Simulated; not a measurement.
## Lattice constants (Å) in related cells

A. GaP (zinc blende, F-43m)
B. GaAs (zinc blende, F-43m)

Plane-wave PAW calculations with the program, its PAW set soft_1. Each column's cells are at rest at that level. No structure search was made; lower ones may exist. Distinct lengths of the conventional cell; for sheets those of the run's cell.

| system | PBE |
|---|---|
| A | 5.506 |
| B | 5.746 |

With PBE the first length of B exceeds that of A by 0.24 Å.
